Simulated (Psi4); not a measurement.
# CH5BF− (SMILES [BH3-]CF) at BHLYP/aug-cc-pVDZ, part 2 of 2

Psi4 1.11. Earlier steps stand in the parts before.

## (3) The distorted shape, same level

Input file run.py:

```python
import psi4

psi4.set_memory('1600 MB')
psi4.set_num_threads(1)
psi4.set_output_file('psi4.out', False)

molecule = psi4.geometry("""
-1 1
B      0.108377     0.280277    -1.050721
C      1.145297    -0.752733    -0.295591
F      2.200507    -1.261413    -1.090591
H     -0.454213    -0.275543    -1.975821
H      0.698797     1.268937    -1.445001
H     -1.377000     0.863650     0.473950
H      1.658597    -0.283413     0.557229
H      0.640757    -1.654663     0.083199
symmetry c1
""")

options = {'basis': 'aug-cc-pVDZ', 'puream': True, 'e_convergence': 1e-09, 'd_convergence': 1e-08, 'scf_type': 'pk', 'dft_radial_points': 99, 'dft_spherical_points': 590}
psi4.set_options(options)

energy_value, wavefunction = psi4.gradient('bhhlyp', return_wfn=True)
print('gradient / Eh bohr^-1')
print(energy_value.np.round(6))
print(f'energy = {wavefunction.energy():.10f} Eh')
```

The run is started by

```console
$ python run.py
```

psi4.out:

```text
Psi4 1.11 release

gradient() will perform analytic gradient computation.

   => Loading Basis Set <=

    Name: AUG-CC-PVDZ
    Role: ORBITAL
    Keyword: BASIS

         ---------------------------------------------------------
                                   SCF
                              RKS Reference
                        1 Threads,   1525 MiB Core
         ---------------------------------------------------------

  ==> Geometry <==

    Molecular point group: c1
    Full point group: C1

    Geometry (in Angstrom), charge = -1, multiplicity = 1:

       Center              X                  Y                   Z               Mass
    ------------   -----------------  -----------------  -----------------  -----------------
         B           -1.122713456630     0.917804276115    -0.239640277845    11.009305360000
         C           -0.085793456630    -0.115205723885     0.515489722155    12.000000000000
         F            0.969416543370    -0.623885723885    -0.279510277845    18.998403162730
         H           -1.685303456630     0.361984276115    -1.164740277845     1.007825032230
         H           -0.532293456630     1.906464276115    -0.633920277845     1.007825032230
         H           -2.608090456630     1.501177276115     1.285030722155     1.007825032230
         H            0.427506543370     0.354114276115     1.368309722155     1.007825032230
         H           -0.590333456630    -1.017135723885     0.894279722155     1.007825032230

  Running in c1 symmetry.

  Rotational constants: A =      1.09167  B =      0.25538  C =      0.22701 [cm^-1]
  Rotational constants: A =  32727.42952  B =   7655.99557  C =   6805.58861 [MHz]
  Nuclear repulsion =   67.344398734801231

  Charge       = -1
  Multiplicity = 1
  Electrons    = 26
  Nalpha       = 13
  Nbeta        = 13

  ==> Algorithm <==

  SCF Algorithm Type is PK.
  DIIS enabled.
  MOM disabled.
  Fractional occupation disabled.
  Guess Type is SAD.
  Energy threshold   = 1.00e-09
  Density threshold  = 1.00e-08
  Integral threshold = 1.00e-12

  ==> Primary Basis <==

  Basis Set: AUG-CC-PVDZ
    Blend: AUG-CC-PVDZ
    Number of shells: 52
    Number of basis functions: 114
    Number of Cartesian functions: 120
    Spherical Harmonics?: true
    Max angular momentum: 2

  ==> DFT Potential <==

   => LibXC <=

    Version 7.1.2

   => Composite Functional: BHANDHLYP <=

    BHandHLYP Hyb-GGA Exchange-Correlation Functional

    Defined through Gaussian implementation.

    Deriv               =              1
    GGA                 =           TRUE
    Meta                =          FALSE

    Exchange Hybrid     =           TRUE
    MP2 Hybrid          =          FALSE

   => Exchange Functionals <=

    0.5000         Becke 88

   => Exact (HF) Exchange <=

    0.5000               HF

   => Correlation Functionals <=

    1.0000   Lee, Yang & Parr

   => LibXC Density Thresholds  <==

    XC_HYB_GGA_XC_BHANDHLYP:  1.00E-15

   => Molecular Quadrature <=

    Radial Scheme          =       TREUTLER
    Pruning Scheme         =           NONE
    Nuclear Scheme         =       TREUTLER

    Blocking Scheme        =         OCTREE
    BS radius alpha        =              1
    Pruning alpha          =              1
    Radial Points          =             99
    Spherical Points       =            590
    Total Points           =         449366
    Total Blocks           =           3209
    Max Points             =            256
    Max Functions          =            114
    Weights Tolerance      =       1.00E-15

  ==> Integral Setup <==

  Using in-core PK algorithm.
   Calculation information:
      Number of atoms:                   8
      Number of AO shells:              52
      Number of primitives:            110
      Number of atomic orbitals:       120
      Number of basis functions:       114

      Integral cutoff                 1.00e-12
      Number of threads:                 1

  Performing in-core PK
  Using 42974580 doubles for integral storage.
  We computed 942226 shell quartets total.
  Whereas there are 950131 unique shell quartets.

  ==> DiskJK: Disk-Based J/K Matrices <==

    J tasked:                  Yes
    K tasked:                  Yes
    wK tasked:                  No
    Memory [MiB]:             1029
    Schwarz Cutoff:          1E-12

  Cached 7.7% of DFT collocation blocks in 0.106 [GiB].

  Minimum eigenvalue in the overlap matrix is 1.6600248023E-04.
  Reciprocal condition number of the overlap matrix is 1.6092673869E-05.
    Using symmetric orthogonalization.

  ==> Pre-Iterations <==

  SCF Guess: Superposition of Atomic Densities via on-the-fly atomic UHF (no occupation information).

   -------------------------
    Irrep   Nso     Nmo
   -------------------------
     A        114     114
   -------------------------
    Total     114     114
   -------------------------

  ==> Iterations <==

                        Total Energy        Delta E     RMS |[F,P]|

   @RKS iter SAD:  -164.71341248804387   -1.64713e+02   0.00000e+00
   @RKS iter   1:  -165.33047609313724   -6.17064e-01   5.88396e-03 ADIIS/DIIS
   @RKS iter   2:  -165.32243782052495    8.03827e-03   6.10615e-03 ADIIS/DIIS
   @RKS iter   3:  -165.67303416215606   -3.50596e-01   4.79566e-04 ADIIS/DIIS
   @RKS iter   4:  -165.67504541860961   -2.01126e-03   2.66158e-04 ADIIS/DIIS
   @RKS iter   5:  -165.67570373147373   -6.58313e-04   4.21299e-05 DIIS
   @RKS iter   6:  -165.67572822810567   -2.44966e-05   1.05314e-05 DIIS
   @RKS iter   7:  -165.67573045131394   -2.22321e-06   5.46015e-06 DIIS
   @RKS iter   8:  -165.67573061957302   -1.68259e-07   1.35031e-06 DIIS
   @RKS iter   9:  -165.67573063529895   -1.57259e-08   1.09917e-07 DIIS
   @RKS iter  10:  -165.67573063558149   -2.82540e-10   2.17424e-08 DIIS
   @RKS iter  11:  -165.67573063559070   -9.20863e-12   4.40029e-09 DIIS
  Energy and wave function converged.

  ==> Post-Iterations <==

   Electrons on quadrature grid:
      Ntotal   =   26.0000019908 ; deviation = 1.991e-06

    Orbital Energies [Eh]
    ---------------------

    Doubly Occupied:

       1A    -25.136598     2A    -10.469610     3A     -6.895204
       4A     -1.172395     5A     -0.610697     6A     -0.403183
       7A     -0.388753     8A     -0.384277     9A     -0.314588
      10A     -0.252941    11A     -0.177001    12A     -0.175026
      13A     -0.077514

    Virtual:

      14A      0.128416    15A      0.141416    16A      0.142256
      17A      0.154925    18A      0.169182    19A      0.169634
      20A      0.184396    21A      0.205104    22A      0.210426
      23A      0.235881    24A      0.254856    25A      0.264039
      26A      0.279150    27A      0.288183    28A      0.338620
      29A      0.344279    30A      0.356637    31A      0.376128
      32A      0.385700    33A      0.395552    34A      0.407166
      35A      0.432256    36A      0.442483    37A      0.454525
      38A      0.474938    39A      0.493516    40A      0.505887
      41A      0.532462    42A      0.546515    43A      0.551078
      44A      0.556475    45A      0.563813    46A      0.597213
      47A      0.599481    48A      0.612279    49A      0.628920
      50A      0.632343    51A      0.656612    52A      0.664552
      53A      0.710825    54A      0.724148    55A      0.724409
      56A      0.751120    57A      0.754046    58A      0.781004
      59A      0.795714    60A      0.806974    61A      0.823877
      62A      0.861417    63A      0.920716    64A      0.956358
      65A      0.983556    66A      1.060228    67A      1.100834
      68A      1.127302    69A      1.179621    70A      1.247072
      71A      1.263977    72A      1.304266    73A      1.322703
      74A      1.344139    75A      1.387360    76A      1.417509
      77A      1.474134    78A      1.539003    79A      1.565723
      80A      1.590525    81A      1.653861    82A      1.731871
      83A      1.746020    84A      1.780607    85A      1.842484
      86A      1.877572    87A      1.922671    88A      1.953158
      89A      1.964072    90A      2.005583    91A      2.016475
      92A      2.040962    93A      2.073204    94A      2.083493
      95A      2.150678    96A      2.189611    97A      2.211934
      98A      2.246977    99A      2.317457   100A      2.337368
     101A      2.433448   102A      2.496873   103A      2.541876
     104A      2.563812   105A      2.635143   106A      2.759394
     107A      2.811956   108A      2.935984   109A      3.476480
     110A      4.886128   111A      4.889976   112A      4.967321
     113A      4.981098   114A      5.000658

    Final Occupation by Irrep:
              A
    DOCC [    13 ]
    NA   [    13 ]
    NB   [    13 ]

  @RKS Final Energy:  -165.67573063559070

   => Energetics <=

    Nuclear Repulsion Energy =             67.3443987348012314
    One-Electron Energy =                -364.9760380399756627
    Two-Electron Energy =                 143.2847927258931122
    DFT Exchange-Correlation Energy =     -11.3288840563093824
    Empirical Dispersion Energy =           0.0000000000000000
    VV10 Nonlocal Energy =                  0.0000000000000000
    Total Energy =                       -165.6757306355906962

Computation Completed

Properties will be evaluated at   0.000000,   0.000000,   0.000000 [a0]

Properties computed using the SCF density matrix

 Multipole Moments:

 ------------------------------------------------------------------------------------
     Multipole            Electronic (a.u.)      Nuclear  (a.u.)        Total (a.u.)
 ------------------------------------------------------------------------------------

 L = 1.  Multiply by 2.5417464519 to convert [e a0] to [Debye]
 Dipole X            :          7.0160661           -4.5204014            2.4956647
 Dipole Y            :         -4.3247702            2.6256231           -1.6991472
 Dipole Z            :         -2.5994041            2.1318077           -0.4675964
 Magnitude           :                                                    3.0551743

 ------------------------------------------------------------------------------------

	total time  =         33 seconds =       0.55 minutes

         ------------------------------------------------------------
                                   SCF GRAD
         ------------------------------------------------------------

  ==> Geometry <==

    Molecular point group: c1
    Full point group: C1

    Geometry (in Angstrom), charge = -1, multiplicity = 1:

       Center              X                  Y                   Z               Mass
    ------------   -----------------  -----------------  -----------------  -----------------
         B           -1.122713456630     0.917804276115    -0.239640277845    11.009305360000
         C           -0.085793456630    -0.115205723885     0.515489722155    12.000000000000
         F            0.969416543370    -0.623885723885    -0.279510277845    18.998403162730
         H           -1.685303456630     0.361984276115    -1.164740277845     1.007825032230
         H           -0.532293456630     1.906464276115    -0.633920277845     1.007825032230
         H           -2.608090456630     1.501177276115     1.285030722155     1.007825032230
         H            0.427506543370     0.354114276115     1.368309722155     1.007825032230
         H           -0.590333456630    -1.017135723885     0.894279722155     1.007825032230

  Nuclear repulsion =   67.344398734801231

  ==> Basis Set <==

  Basis Set: AUG-CC-PVDZ
    Blend: AUG-CC-PVDZ
    Number of shells: 52
    Number of basis functions: 114
    Number of Cartesian functions: 120
    Spherical Harmonics?: true
    Max angular momentum: 2

  ==> DirectJKGrad: Integral-Direct SCF Gradients <==

    Gradient:                    1
    J tasked:                  Yes
    K tasked:                  Yes
    wK tasked:                  No
    Integrals threads:           1
    Schwarz Cutoff:          1E-12

  ==> DFT Potential <==

   => LibXC <=

    Version 7.1.2

   => Composite Functional: BHANDHLYP <=

    BHandHLYP Hyb-GGA Exchange-Correlation Functional

    Defined through Gaussian implementation.

    Deriv               =              1
    GGA                 =           TRUE
    Meta                =          FALSE

    Exchange Hybrid     =           TRUE
    MP2 Hybrid          =          FALSE

   => Exchange Functionals <=

    0.5000         Becke 88

   => Exact (HF) Exchange <=

    0.5000               HF

   => Correlation Functionals <=

    1.0000   Lee, Yang & Parr

   => LibXC Density Thresholds  <==

    XC_HYB_GGA_XC_BHANDHLYP:  1.00E-15

   => Molecular Quadrature <=

    Radial Scheme          =       TREUTLER
    Pruning Scheme         =           NONE
    Nuclear Scheme         =       TREUTLER

    Blocking Scheme        =         OCTREE
    BS radius alpha        =              1
    Pruning alpha          =              1
    Radial Points          =             99
    Spherical Points       =            590
    Total Points           =         449366
    Total Blocks           =           3209
    Max Points             =            256
    Max Functions          =            114
    Weights Tolerance      =       1.00E-15

  -Total Gradient:
     Atom            X                  Y                   Z
    ------   -----------------  -----------------  -----------------
       1       -0.012479836145     0.009333830327     0.000097287784
       2        0.019153787311    -0.005208464302    -0.026159561249
       3       -0.001643374473    -0.003415924549     0.013398028386
       4        0.010965831888    -0.002914936915    -0.007494490238
       5        0.008581805743    -0.006102852267    -0.008636614387
       6       -0.027378677210     0.011306379201     0.026468251859
       7        0.003290163175     0.001144187178     0.002011828660
       8       -0.000495151551    -0.004139727188     0.000319297969

	total time  =         12 seconds =       0.20 minutes
```

The script printed:

```text
gradient / Eh bohr^-1
[[-1.2480e-02  9.3340e-03  9.7000e-05]
 [ 1.9154e-02 -5.2080e-03 -2.6160e-02]
 [-1.6430e-03 -3.4160e-03  1.3398e-02]
 [ 1.0966e-02 -2.9150e-03 -7.4940e-03]
 [ 8.5820e-03 -6.1030e-03 -8.6370e-03]
 [-2.7379e-02  1.1306e-02  2.6468e-02]
 [ 3.2900e-03  1.1440e-03  2.0120e-03]
 [-4.9500e-04 -4.1400e-03  3.1900e-04]]
energy = -165.6757306356 Eh
```

Wall time 46 s (1 thread of AMD EPYC 7R43 (Zen 3), shared host); peak memory 0.69 GiB.

## (4) Results

What follows sums up all 2 parts.

Level: BHLYP/aug-cc-pVDZ.

| quantity | value |
| --- | --- |
| first shape: total energy | -165.75450 Eh |
| first shape: HOMO energy | -3.49 eV |
| first shape: LUMO energy | 3.55 eV |
| first shape: HOMO–LUMO gap (to an unbound level, set by the basis) | 7.04 eV |
| first shape: largest force on an atom | 0.912 eV/Å |
| distorted shape: total energy | -165.67573 Eh |
| distorted shape: HOMO energy | -2.11 eV |
| distorted shape: LUMO energy | 3.49 eV |
| distorted shape: HOMO–LUMO gap (to an unbound level, set by the basis) | 5.60 eV |
| distorted shape: largest force on an atom | 2.043 eV/Å |
| energy change with the B1–H6 bond stretched from 1.226 to 2.207 Å | 2.143 eV |

What this shows: With the B1–H6 bond stretched from 1.226 to 2.207 Å the energy rises by 2.14 eV (49 kcal/mol). The first shape isn't relaxed at this level, so the change isn't measured from a minimum. The largest force (first shape) is 0.91 eV/Å: the shape isn't a stationary point for this species at this level. Mulliken charges (first shape) run from -2.18 on B1 to +1.05 on C2; in a basis this large or diffuse they mean little.
